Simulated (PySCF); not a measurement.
Excitations are Tamm–Dancoff values on a coarser integration grid. The basis has no diffuse functions, so Rydberg states are missing or too high.

Species: C₄H₆, SMILES `C1[C@H]2C[C@@H]12` (charge 0, multiplicity 1).

### Question
What is the computed HOMO, dipole moment, T1 excitation (TDA), HOMO–LUMO gap and S1 oscillator strength (TPSSh-D3(BJ)/def2-TZVP // B3LYP-D3(BJ)/def2-TZVP (PySCF))?

### Answer

```yaml
HOMO: -6.31 eV
dipole_moment: 0.71 D
T1 excitation (TDA): 6.61 eV
HOMO–LUMO gap: 7.83 eV
S1 oscillator strength: 0.001
```
